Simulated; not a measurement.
Input file for the program: R-CCSD(T)/def2-TZVPPD on SiH4 (SMILES [SiH4]) with ghost functions, monomers drawn apart or pushed together. Files ending in .json are basis or fitting sets from the Basis Set Exchange.

Input:
```yaml
crystal:
  periodic: [false, false, false]
  atoms:
    - {symbol: Si, position_ang: [-0.47120267, 0.12452886, 0.01256418]}
    - {symbol: H, position_ang: [1.00521338, 0.10705511, -0.07373224]}
    - {symbol: H, position_ang: [-0.92766510, -0.97163482, 0.89687356]}
    - {symbol: H, position_ang: [-1.04657453, -0.07138502, -1.33864188]}
    - {symbol: H, position_ang: [-0.92682805, 1.42148067, 0.55836856]}
basis:
  gaussian:
    orbitals: def2-TZVPPD.json
    ghost_atoms:
      - {symbol: I, position_ang: [0.82478666, 0.37309729, 3.46228919]}
      - {symbol: H, position_ang: [-0.09917830, -0.95150496, 3.45047613]}
magnetization: {spin_polarized: false}
correlation: {method: ccsd_t, electrons: outside_noble_gas}
scf: {lower_state_search: off}
```

The log:

```
WARN dft: RAYON_NUM_THREADS=1 ignored (pool sized by the plan → 1); use --threads N
Functional definition: HF
these checks for a lower state are left out or cut short: stability, starts, cluster_reference, orbital_swaps, neighbouring_geometries, increment
integrals: 0.71 GiB planned
1070 factors; integrals over basis functions are off by at most 9.9e-4 eV
mean field: 0.40 GiB planned
mean field evaluation 1: about -7924.8824 eV, gradient 1.0e1 eV
mean field evaluation 2: about -7924.8829 eV, gradient 1.0e1 eV
mean field evaluation 4: about -7925.5502 eV, gradient 3.5e-1 eV
mean field evaluation 8: about -7925.5510 eV, gradient 1.3e-5 eV
mean field -7925.55096441 eV, -291.2586258105 hartree, gradient 5.9e-7 eV, S^2 0.000000; 0 other end points of the search recorded, 0 dependent functions left out
5 core orbitals not correlated
reference -7925.55096441 eV, -291.2586258105 hartree; 4, 4 occupied and 183, 183 virtual orbitals, 1070 factors
second order -3.92342042 eV of doubles, -0.00000000 eV of singles
coupled cluster: 1.92 GiB planned
cycle   1  -4.51178242 eV  change   -5.9e-1 eV  update   5.5e-2
cycle   2  -4.72889596 eV  change   -2.2e-1 eV  update   1.9e-2
cycle   3  -4.73486402 eV  change   -6.0e-3 eV  update   4.3e-3
cycle   4  -4.73324932 eV  change    1.6e-3 eV  update   1.5e-3
cycle   5  -4.73287621 eV  change    3.7e-4 eV  update   4.2e-4
cycle   6  -4.73287226 eV  change    3.9e-6 eV  update   1.0e-4
cycle   7  -4.73288957 eV  change   -1.7e-5 eV  update   2.7e-5
cycle   8  -4.73289420 eV  change   -4.6e-6 eV  update   7.7e-6
perturbative correction -0.10608509 eV, -0.0038985551 hartree
Total energy: -7930.38994369 eV, -291.4364550194 hartree
Checks for a lower state left out: stability, starts, cluster_reference, orbital_swaps, neighbouring_geometries, increment
```

The run converged.

Cost: about 14 core-seconds (a rough figure).
